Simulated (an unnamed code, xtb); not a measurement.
## CH3O3: which of two isomers lies lower

Structure a is `[O]C(O)O`, a doublet and structure b is `O[C](O)O`, a doublet. Both are isolated molecules in the gas phase, relaxed with PBE0-D3(BJ)/def2-SVP; the shapes shown needn't be the lowest conformers.

a (Å):

```xyz
7

C    -1.0543    0.0850    0.0936
O    -0.8932   -1.0351   -0.6801
O    -0.3522    1.1231   -0.4997
O    -0.8380   -0.0422    1.4087
H    -0.0299   -0.9536   -1.1059
H    -2.1696    0.2925    0.1439
H    -0.2094    1.7998    0.1729
```

b (Å):

```xyz
7

C    -0.5976   -1.3817    2.6179
O    -1.5843   -1.2620    3.5459
O     0.6102   -0.9875    3.1026
O    -0.5499   -2.6303    2.0812
H    -1.5733   -0.3523    3.8650
H     1.2524   -1.0778    2.3893
H    -1.4286   -2.8331    1.7404
```

Energies in hartree; the thermal terms are from PBE0-D3(BJ)/def2-SVP harmonic frequencies (ideal gas, rigid rotor, one conformer each, 298.15 K, 1 atm) and include the zero-point energy:

```
                              a           b
E, CCSD(T)/def2-SVP  −264.639055  −264.659882
    E, MP2/def2-SVP  −264.591778  −264.621023
  E, MP2/def2-TZVPP  −265.102611  −265.134712
  zero-point energy     0.047866     0.049330
       H(298 K) − E     0.053286     0.055062
       G(298 K) − E     0.020622     0.022927
```

Q: Correct the CCSD(T) difference for the basis set by the MP2 change, then work out ΔE, ΔE₀, ΔH and ΔG for a → b in kcal/mol (1 Eh = 627.51 kcal/mol) and the equilibrium ratio [b]/[a].

A: 1. Differences b − a: CCSD(T) −0.020827, MP2 in the small set −0.029245, MP2 in the large set −0.032101 Eh.
2. ΔE = −0.020827 + (−0.032101 − (−0.029245)) = −0.023683 Eh = −14.86 kcal/mol.
3. ΔE₀ = ΔE + ΔZPE = −0.023683 + (+0.001464) Eh = −13.94 kcal/mol.
4. ΔH = ΔE + (+0.001776) Eh = −13.75 kcal/mol.
5. ΔG = ΔE + (+0.002305) Eh = −13.41 kcal/mol, so ΔS = (ΔH − ΔG)/T = −4.7 J/(mol K).
6. kT = 0.9442 mEh, so K = [b]/[a] = exp(−ΔG/kT) = exp(+22.64) ≈ 6.8 × 10^9.

Structure b is favoured at this temperature. An error of 1 kcal/mol in ΔG would change K by a factor of 5.4. Mirror images and further conformers aren't counted.

As drawn, b has 1 O–H in place of 1 C–H.

Other levels gave ΔE = −13.9 (GFN2-xTB); −11.8 (HF/STO-3G, GFN2-xTB geometries); −12.9 (r2SCAN-D4/def2-SVP, GFN2-xTB geometries); −13.1 (PBE0-D3(BJ)/def2-SVP); −5.1 (HF/def2-SVP); −18.4 (MP2/def2-SVP); −13.1 (CCSD(T)/def2-SVP) kcal/mol. Open shells are spin-unrestricted. The correlated steps freeze 4 core orbitals. Programs: unnamed code, xtb 6.7.1.

Wall times with 7 atoms in the input: unnamed code (12 runs), 0.61 to 78 s each. They ran on one thread of Arm Neoverse V2. The hosts were shared with other jobs. The unnamed code was a development build.
